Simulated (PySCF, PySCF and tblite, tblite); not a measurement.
# C₆H₁₁+: a path driven as a shift of bonds, and NMR exchange, part 2 of 2

PySCF and tblite. Atoms count from 0. Earlier steps stand in the parts before.

### Step 12. Shieldings, end: PBE0/pcSseg-1 in dichloromethane

What the job is given:

```
{"job": {"kind": "nmr", "xc": "PBE0", "basis": "pcSseg-1", "solvent": "dichloromethane", "pop": false}, "charge": 1, "multiplicity": 1}
C      1.152769    -0.311300    -1.212417
C      1.265553     0.283971     0.061549
C      0.126257    -1.238983    -0.338626
C     -1.256731    -0.609914    -0.267656
C     -1.103249     0.914080    -0.108055
C      0.229937     1.192226     0.590171
H      2.123260     0.012873     0.692320
H      2.010241    -0.876173    -1.588154
H      0.555674     0.182144    -1.985871
H      0.233932    -2.198246    -0.873243
H      0.505059    -1.503661     0.672181
H     -1.832416    -0.849339    -1.173294
H     -1.800098    -1.046514     0.582718
H     -1.933520     1.355576     0.458652
H     -1.118057     1.402172    -1.093737
H      0.588469     2.222981     0.390707
H      0.182385     1.105485     1.687061
```

Output:

```text
coarse grid: 13336 points
cycle   1  E = -234.6462685700  dE =  8.370e-01  |g| = 3.021e-01  |ddm| = 3.476e+00
cycle   2  E = -234.6429979908  dE =  3.271e-03  |g| = 3.321e-01  |ddm| = 5.698e-01
cycle   3  E = -234.6701853490  dE = -2.719e-02  |g| = 3.577e-02  |ddm| = 2.727e-01
cycle   4  E = -234.6704454649  dE = -2.601e-04  |g| = 1.497e-02  |ddm| = 3.499e-02
cycle   5  E = -234.6704965623  dE = -5.110e-05  |g| = 4.804e-03  |ddm| = 1.364e-02
cycle   6  E = -234.6705022130  dE = -5.651e-06  |g| = 5.599e-04  |ddm| = 3.829e-03
final grid: 126344 points
cycle   7  E = -234.7081627118  dE = -4.076e-05  |g| = 7.600e-03  |ddm| = 3.260e-02
cycle   8  E = -234.7081569697  dE =  5.742e-06  |g| = 9.115e-03  |ddm| = 1.333e-02
cycle   9  E = -234.7081778981  dE = -2.093e-05  |g| = 4.290e-04  |ddm| = 7.373e-03
cycle  10  E = -234.7081779340  dE = -3.587e-08  |g| = 1.366e-04  |ddm| = 4.845e-04
cycle  11  E = -234.7081779380  dE = -3.957e-09  |g| = 5.653e-05  |ddm| = 1.387e-04
cycle  12  E = -234.7081779388  dE = -8.004e-10  |g| = 8.771e-06  |ddm| = 4.797e-05
converged SCF energy = -234.7081779388

GIAO shielding tensors (ppm)
atom      isotropic    diamagn.    paramagn.     s11        s22        s33       span
  0 C      119.205     254.959    -135.754     80.453    104.420    172.742     92.288
  1 C      -23.188     256.679    -279.867   -166.154    -62.490    159.081    325.235
  2 C      168.007     256.668     -88.662     93.016    167.637    243.368    150.352
  3 C      167.024     246.588     -79.563    150.057    171.348    179.668     29.611
  4 C      154.859     249.293     -94.434    117.450    166.551    180.576     63.126
  5 C      147.217     248.813    -101.596    125.568    153.116    162.968     37.400
  6 H       21.842      29.398      -7.557     18.082     23.142     24.301      6.218
  7 H       27.256      28.731      -1.475     22.942     24.001     34.826     11.884
  8 H       26.755      30.108      -3.353     22.110     26.352     31.804      9.694
  9 H       27.654      28.056      -0.402     20.918     24.513     37.530     16.611
 10 H       29.141      31.315      -2.174     23.430     26.525     37.469     14.039
 11 H       29.522      29.015       0.507     24.590     26.902     37.072     12.482
 12 H       29.785      29.342       0.442     24.251     26.820     38.283     14.032
 13 H       28.867      28.627       0.241     23.589     26.334     36.679     13.090
 14 H       28.815      30.111      -1.297     24.825     26.227     35.393     10.567
 15 H       28.194      27.041       1.153     23.653     25.150     35.780     12.126
 16 H       28.155      29.313      -1.158     23.598     25.956     34.910     11.312
```

It took 17 s on 1 thread of Arm Neoverse V1, shared host; peak memory 0.87 GiB.

In short: HOMO -10.01 eV, LUMO -2.85 eV.

### Step 13. Barriers, rates and exchange

What the job is given:

```
{"job": {"smiles": "C[C+]1CCCC1", "charge": 1, "mult": 1, "motion": "shift", "what": "1,2-shift in a cation", "atoms": [6, 0, 1], "drives": [{"terms": [["d", [6, 0], 1], ["d", [6, 1], -1]], "neg": true, "n": 14}], "study": "path", "level": {"kind": "nmr", "xc": "PBE0", "basis": "pcSseg-1", "solvent": "dichloromethane"}, "fields": [100, 500, 900], "first": 4, "seed": 982, "refine": {"xc": "PBE0", "basis": "def2-SVP"}, "kind": "path"}, "charge": 1, "multiplicity": 1}
C      2.136801    -0.111402    -0.634427
C      0.715817    -0.026972    -0.380413
C     -0.198949    -1.154443    -0.427129
C     -1.488402    -0.675958     0.251548
C     -1.486369     0.828746    -0.030047
C      0.005080     1.187170    -0.017414
H      2.626321    -0.420525     0.298951
H      2.384594    -0.894887    -1.351437
H      2.579588     0.840682    -0.920681
H     -0.398004    -1.325687    -1.497978
H      0.215061    -2.096746    -0.062214
H     -2.374475    -1.172826    -0.132898
H     -1.430509    -0.867373     1.323614
H     -2.059437     1.391634     0.701141
H     -1.903434     1.033301    -1.016713
H      0.282402     2.059482    -0.614806
H      0.323380     1.443182     1.005207
```

Output:

```text
stationary points (kcal/mol above the start)
  n  kind          group   xTB      DFT    lowest mode
  0  minimum      C1       0.00     0.00      77.9
  1  saddle       C1      36.76    34.42    -204.4
  2  minimum      C1      16.00    14.09     152.8

GFN2-xTB energies: T/K, barrier G, reaction G (kcal/mol), k forward, k back (1/s)
 150.00    36.75    17.43   8.91e-42   2.19e-16
 200.00    36.86    17.53   2.21e-28   3.18e-09
 250.00    36.99    17.65   2.42e-20   6.45e-05
 298.15    37.13    17.76    3.8e-15     0.0397
 350.00    37.29    17.89    3.8e-11       5.62
 400.00    37.45    18.01   2.87e-08        199
 500.00    37.81    18.26    0.00031   2.98e+04

PBE0-D3(BJ)/def2-SVP energies: T/K, barrier G, reaction G (kcal/mol), k forward, k back (1/s)
 150.00    37.31    15.68   1.38e-42   9.68e-20
 200.00    37.42    15.79   5.44e-29   9.67e-12
 250.00    37.54    15.90   7.89e-21   6.26e-07
 298.15    37.68    16.02   1.49e-15   0.000815
 350.00    37.84    16.14   1.71e-11      0.205
 400.00    38.01    16.27   1.42e-08         11
 500.00    38.37    16.52   0.000177   2.93e+03

PBE0/pcSseg-1 + D3(BJ), IEF-PCM dichloromethane energies: T/K, barrier G, reaction G (kcal/mol), k forward, k back (1/s)
 150.00    34.42    15.52   2.24e-38    9.2e-16
 200.00    34.52    15.63   7.84e-26   9.31e-09
 250.00    34.65    15.74   2.65e-18   0.000152
 298.15    34.79    15.85   1.95e-13     0.0817
 350.00    34.95    15.98   1.09e-09       10.4
 400.00    35.12    16.11    5.4e-07        341
 500.00    35.48    16.36    0.00325   4.58e+04
```

Barriers by level (kcal/mol; entropies in cal/(mol K)). Zero-point and thermal terms come from xTB in every row. ΔG‡ leaves symmetry out; the rate counts one path; effective ΔG‡, where given, is the barrier that would give that rate by Eyring's equation alone:

```tsv
level	ΔE‡	with zero-point	ΔH‡	ΔS‡	ΔG‡ (298 K)	ΔE of reaction	k at 298 K (1/s)	effective ΔG‡
GFN2-xTB	36.76	36.61	36.13	-3.4	37.13	16.00	3.8e-15	37.13
PBE0-D3(BJ)/def2-SVP	37.31	37.17	36.68	-3.4	37.68	14.25	1.5e-15	37.68
PBE0/pcSseg-1 + D3(BJ), IEF-PCM dichloromethane	34.42	34.27	33.79	-3.4	34.79	14.09	2e-13	34.79
```

Sites that the driver pairs across this motion, and where their lines would merge (no couplings; faster rotations or exchange between molecules can average them sooner):

```tsv
nucleus	sites: shielding (ppm)	proton frequency (MHz)	spread (Hz)	coalescence (K)	lines at 298 K
¹³C	C1: -158.3; C1 (end): -23.2	900	30588	not given	–
¹³C	C2, C5: 117.1; C2 (end): 168.0; C5 (end): 147.2	900	11514	not given	–
¹³C	C0: 144.5; C0 (end): 119.2	900	5723	not given	–
¹H	H6, H7, H8: 27.33; H6 (end): 21.84; H7 (end): 27.26; H8 (end): 26.75	900	4941	not given	–
¹³C	C3: 155.4; C3 (end): 167.0	900	2642	not given	–
¹H	H10: 26.71; H10 (end): 29.14	900	2185	not given	–
¹H	H15: 26.80; H15 (end): 28.19	900	1251	not given	–
¹H	H11, H13: 28.66; H11 (end): 29.52; H13 (end): 28.87	900	773	not given	–
```

A dash: the driver gave no coalescence for this row (it judged the minor form too scarce).

Rows that set an atom against itself at the end compare its shielding in the two forms.

### Step 14. Summary of results

This closing draws on all 2 parts.

| quantity | value |
| --- | --- |
| barrier (PBE0/pcSseg-1 + D3(BJ), IEF-PCM dichloromethane) | ΔE‡ 34.4, ΔG‡(298 K) 34.8 kcal/mol |
| barrier (GFN2-xTB) | ΔE‡ 36.8 kcal/mol |
| rate at 298 K | 2e-13 s⁻¹ |
| end of the path | 14.1 kcal/mol from the start |

In words: DFT puts the top 34.4 kcal/mol above the start (xTB: 36.8); the rate from the DFT barrier is 2e-13 s⁻¹ at 298 K. An error of 1.4 kcal/mol changes that rate tenfold.
